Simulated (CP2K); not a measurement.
# SOS-MP2/x2c-SVPall (density fitting, minimax 0, ngrids 4, quadrature points 8) run of CH5NO (SMILES NCO)

Aim: the energy difference between two shapes of CH5NO at SOS-MP2/x2c-SVPall (density fitting, minimax 0, ngrids 4, quadrature points 8), from 2 runs. 

The results are computed with CP2K 2026.2.

2 further runs of the same task are left out: 1 that didn't finish, 1 set aside as unsound or not needed.

### 1 The structure to begin with

CH5NO: 8 atoms, total charge 0, spin state singlet. As SMILES, `NCO`. The coordinates come from a GFN2-xTB relaxation. This is one conformer, not always the lowest.

Bond lengths: N1–C2 1.448 Å, C2–O3 1.395 Å, N1–H4 1.015 Å, N1–H5 1.012 Å, C2–H6 1.103 Å, C2–H7 1.103 Å, O3–H8 0.965 Å. Angles: N1–C2–O3 110.1°, N1–C2–H6 107.4°, N1–C2–H7 114.5°, O3–C2–H6 111.0°, O3–C2–H7 105.3°, C2–N1–H4 110.2°, C2–N1–H5 111.0°, C2–O3–H8 107.7°, H6–C2–H7 108.6°, H4–N1–H5 108.3°.

### 2 The energy at SOS-MP2/x2c-SVPall (density fitting, minimax 0, ngrids 4, quadrature points 8)

molecule.xyz reads:

```xyz
8

N     -0.614540    -0.125940    -0.771730
C      0.266850     0.333070     0.281910
O      0.647550    -0.739260     1.088370
H     -0.120150    -0.760550    -1.391010
H     -0.958140     0.651270    -1.321710
H     -0.282300     1.090960     0.864650
H      1.210920     0.779250    -0.073110
H     -0.150190    -1.228800     1.322640
```

molecule.inp reads:

```
&GLOBAL
  PROJECT molecule
  RUN_TYPE ENERGY
  PRINT_LEVEL MEDIUM
&END

&FORCE_EVAL
  METHOD Quickstep
  &DFT
    BASIS_SET_FILE_NAME ./x2c_svpall.basis
    POTENTIAL_FILE_NAME POTENTIAL
    AUTO_BASIS RI_AUX MEDIUM
    SORT_BASIS EXP
    &QS
      METHOD GAPW
      EPS_DEFAULT 1.0E-10
    &END
    &MGRID
      CUTOFF 320
      REL_CUTOFF 60
      NGRIDS 4
    &END
    &POISSON
      PERIODIC NONE
      POISSON_SOLVER WAVELET
    &END
    &SCF
      SCF_GUESS ATOMIC
      EPS_SCF 1.0E-07
      MAX_SCF 40
      &OT
        MINIMIZER DIIS
        PRECONDITIONER FULL_ALL
      &END
      &OUTER_SCF
        EPS_SCF 1.0E-07
        MAX_SCF 10
      &END
    &END
    &XC
      &XC_FUNCTIONAL NONE
      &END
      &HF
        FRACTION 1
        &SCREENING
          EPS_SCHWARZ 1.0E-09
        &END
        &MEMORY
          MAX_MEMORY 1050
        &END
      &END
      &WF_CORRELATION
        &RI_SOS_MP2
          QUADRATURE_POINTS 8
        &END
        SCALE_S 1.3
        MEMORY 900
        &INTEGRALS
          ERI_METHOD OS
        &END
        &LOW_SCALING
        &END
      &END
    &END
    &PRINT
      &MOMENTS
        PERIODIC F
        REFERENCE COM
        MAX_MOMENT 1
      &END
      &MO_CUBES
        NLUMO 1
        NHOMO -1
        WRITE_CUBE F
      &END
      &HIRSHFELD OFF
      &END
    &END
  &END
  &SUBSYS
    &CELL
      ABC 9.7 9.7 9.7
      PERIODIC NONE
    &END
    &TOPOLOGY
      COORD_FILE_NAME molecule.xyz
      COORD_FILE_FORMAT XYZ
      &CENTER_COORDINATES
      &END
    &END
    &KIND N
      BASIS_SET x2c-SVPall
      POTENTIAL ALL
    &END
    &KIND C
      BASIS_SET x2c-SVPall
      POTENTIAL ALL
    &END
    &KIND O
      BASIS_SET x2c-SVPall
      POTENTIAL ALL
    &END
    &KIND H
      BASIS_SET x2c-SVPall
      POTENTIAL ALL
    &END
  &END
&END
```

Command:

```sh
OMP_NUM_THREADS=1 cp2k.psmp -i molecule.inp -o molecule.out
```

Log:

```text
CP2K| version string:                                       CP2K version 2026.2
[...]
 GLOBAL| Method name                                                        CP2K
[...]
 GLOBAL| Run type                                                         ENERGY
[...]
 DFT| Spin restricted Kohn-Sham (RKS) calculation                            RKS
 DFT| Multiplicity                                                             1
[...]
 DFT| Charge                                                                   0
[...]
 QS| Method:                                                                GAPW
[...]
 QS| Density cutoff [a.u.]:                                                160.0
[...]
 QS| Relative density cutoff [a.u.]:                                        30.0
[...]
                             - Atoms:                                          8
[...]
                             - Spherical basis functions:                     67
[...]
 Number of electrons:                                                         26
[...]
     1 OT DIIS     0.15E+00    3.2     0.32151915      -159.9651882613 -1.60E+02
[...]
    30 OT DIIS     0.15E+00    0.6     0.00000007      -169.9450240825 -7.28E-12
  *** SCF run converged in    30 steps ***
[...]
  Overlap energy of the core charge distribution:               0.00000171495019
  Self energy of the core charge distribution:               -156.87481338445130
  Core Hamiltonian energy:                                    -18.47606408872310
  Hartree energy:                                              52.12949874979174
  Exchange-correlation energy:                                  0.00000000000000
  Hartree-Fock Exchange energy:                               -21.84813872803602
[...]
                     Mulliken Population Analysis
 #  Atom  Element  Kind  Atomic population                           Net charge
       1     N        1          7.403532                             -0.403532
       2     C        2          5.582180                              0.417820
       3     O        3          8.459730                             -0.459730
       4     H        4          0.880060                              0.119940
       5     H        4          0.882326                              0.117674
       6     H        4          0.992375                              0.007625
       7     H        4          0.990142                              0.009858
       8     H        4          0.809656                              0.190344
 # Total charge                             26.000000                  0.000000
[...]
  Dipole moment [Debye]
    X= -0.7637801E+00 Y=  0.9934554E+00 Z= -0.1329434E+01  Total=      1.8269398
[...]
 WARNING : did not converge in ot_eigensolver
 number of iterations          299  exceeded maximum
 current gradient / target gradient   2.7377211961757722E-005  /    1.0000000000000001E-005
[...]
 HOMO - LUMO gap [eV] :   15.811050
[...]
 ENERGY| Total FORCE_EVAL ( QS ) energy [hartree]           -170.438012195496981
[...]
```

Run time: 26 s. Hardware: 1 thread of Arm Neoverse V1, shared host; peak memory 0.58 GiB.

### 3 The distorted shape

molecule.xyz reads:

```xyz
8

N     -0.610929    -0.115329    -0.765139
C      0.278687     0.318212     0.312053
O      0.616497    -0.741831     1.086896
H     -0.114202    -0.759515    -1.335220
H     -0.966535     0.671328    -1.308818
H     -0.294039     1.062801     0.855854
H      1.193208     0.753345    -0.068109
H     -0.182636    -1.253598     1.328874
```

calc.inp reads:

```
&GLOBAL
 PROJECT_NAME calc
 RUN_TYPE ENERGY
 PRINT_LEVEL MEDIUM
&END GLOBAL

&FORCE_EVAL
 METHOD QUICKSTEP
 &DFT
  BASIS_SET_FILE_NAME ./x2c_svpall.basis
  POTENTIAL_FILE_NAME POTENTIAL
  AUTO_BASIS RI_AUX MEDIUM
  SORT_BASIS EXP
  CHARGE 0
  MULTIPLICITY 1
  &QS
   METHOD GAPW
   EPS_DEFAULT 1.0E-10
  &END QS
  &MGRID
   CUTOFF 320
   REL_CUTOFF 60
   NGRIDS 4
  &END MGRID
  &POISSON
   PERIODIC NONE
   POISSON_SOLVER WAVELET
  &END POISSON
  &SCF
   SCF_GUESS ATOMIC
   EPS_SCF 1.0E-07
   MAX_SCF 40
   &OT ON
    MINIMIZER DIIS
    PRECONDITIONER FULL_ALL
   &END OT
   &OUTER_SCF
    EPS_SCF 1.0E-07
    MAX_SCF 10
   &END OUTER_SCF
  &END SCF
  &XC
   &XC_FUNCTIONAL NONE
   &END XC_FUNCTIONAL
   &HF
    FRACTION 1
    &SCREENING
     EPS_SCHWARZ 1.0E-09
     SCREEN_ON_INITIAL_P F
    &END SCREENING
    &INTERACTION_POTENTIAL
     POTENTIAL_TYPE COULOMB
    &END INTERACTION_POTENTIAL
    &MEMORY
     MAX_MEMORY 1050
    &END MEMORY
   &END HF
   &WF_CORRELATION
    &RI_SOS_MP2
     QUADRATURE_POINTS 8
    &END RI_SOS_MP2
    SCALE_S 1.3
    MEMORY 900
    &INTEGRALS
     ERI_METHOD OS
    &END INTEGRALS
    &LOW_SCALING
    &END LOW_SCALING
   &END WF_CORRELATION
  &END XC
  &PRINT
   &MOMENTS
    PERIODIC F
    REFERENCE COM
    MAX_MOMENT 1
   &END MOMENTS
   &MO_CUBES
    NLUMO 1
    NHOMO -1
    WRITE_CUBE F
   &END MO_CUBES
   &HIRSHFELD OFF
   &END HIRSHFELD
  &END PRINT
 &END DFT
 &SUBSYS
  &CELL
   ABC [angstrom] 9.7 9.7 9.7
   PERIODIC NONE
  &END CELL
  &TOPOLOGY
   COORD_FILE_NAME molecule.xyz
   COORD_FILE_FORMAT XYZ
   &CENTER_COORDINATES
   &END CENTER_COORDINATES
  &END TOPOLOGY
  &KIND N
   BASIS_SET x2c-SVPall
   POTENTIAL ALL
  &END KIND
  &KIND C
   BASIS_SET x2c-SVPall
   POTENTIAL ALL
  &END KIND
  &KIND O
   BASIS_SET x2c-SVPall
   POTENTIAL ALL
  &END KIND
  &KIND H
   BASIS_SET x2c-SVPall
   POTENTIAL ALL
  &END KIND
 &END SUBSYS
&END FORCE_EVAL
```

Command:

```sh
OMP_NUM_THREADS=1 cp2k.psmp calc.inp > calc.out
```

Log, cut to the lines that bear on the results:

```text
CP2K| version string:                                       CP2K version 2026.2
[...]
 GLOBAL| Method name                                                        CP2K
[...]
 GLOBAL| Run type                                                         ENERGY
[...]
 DFT| Spin restricted Kohn-Sham (RKS) calculation                            RKS
 DFT| Multiplicity                                                             1
[...]
 DFT| Charge                                                                   0
[...]
 QS| Method:                                                                GAPW
[...]
 QS| Density cutoff [a.u.]:                                                160.0
[...]
 QS| Relative density cutoff [a.u.]:                                        30.0
[...]
                             - Atoms:                                          8
[...]
                             - Spherical basis functions:                     67
[...]
 Number of electrons:                                                         26
[...]
     1 OT DIIS     0.15E+00    3.2     0.32116081      -160.0684685916 -1.60E+02
[...]
    29 OT DIIS     0.15E+00    0.6     0.00000008      -169.9421066088 -2.33E-12
  *** SCF run converged in    29 steps ***
[...]
  Overlap energy of the core charge distribution:               0.00000265515126
  Self energy of the core charge distribution:               -156.87481338445130
  Core Hamiltonian energy:                                    -18.37764815771292
  Hartree energy:                                              52.05003377059253
  Exchange-correlation energy:                                  0.00000000000000
  Hartree-Fock Exchange energy:                               -21.87737662613022
[...]
                     Mulliken Population Analysis
 #  Atom  Element  Kind  Atomic population                           Net charge
       1     N        1          7.421889                             -0.421889
       2     C        2          5.558146                              0.441854
       3     O        3          8.450619                             -0.450619
       4     H        4          0.889583                              0.110417
[...]
  Dipole moment [Debye]
    X= -0.6669486E+00 Y=  0.8638991E+00 Z= -0.1106651E+01  Total=      1.5542903
[...]
 HOMO - LUMO gap [eV] :   15.748765
[...]
 ENERGY| Total FORCE_EVAL ( QS ) energy [hartree]           -170.433738021096190
[...]
```

Run time: 24 s. Hardware: 1 thread of Arm Neoverse V1, shared host; peak memory 0.58 GiB.

### 4 What came out

At SOS-MP2/x2c-SVPall (density fitting, minimax 0, ngrids 4, quadrature points 8):

| quantity | value |
| --- | --- |
| first shape: total energy | -170.43801 Eh |
| first shape: dipole moment (of the density that the program reports) | 1.83 D |
| first shape: HOMO energy (Hartree–Fock orbitals) | -10.94 eV |
| first shape: LUMO energy (Hartree–Fock orbitals) | 4.87 eV |
| first shape: HOMO–LUMO gap (Hartree–Fock orbitals) | 15.81 eV |
| first shape: correlation energy | -493.0 mEh |
| distorted shape: total energy | -170.43374 Eh |
| distorted shape: dipole moment (of the density that the program reports) | 1.55 D |
| distorted shape: HOMO energy (Hartree–Fock orbitals) | -10.82 eV |
| distorted shape: LUMO energy (Hartree–Fock orbitals) | 4.93 eV |
| distorted shape: HOMO–LUMO gap (Hartree–Fock orbitals) | 15.75 eV |
| distorted shape: correlation energy | -491.6 mEh |
| energy change with the atoms displaced | 0.116 eV |

What this shows: With the atoms displaced the energy rises by 0.12 eV (11.2 kJ/mol). The first shape isn't relaxed at this level, so the change isn't measured from a minimum. The basis (first shape) was made for a relativistic Hamiltonian, but the run is non-relativistic. The basis (distorted shape) was made for a relativistic Hamiltonian, but the run is non-relativistic.
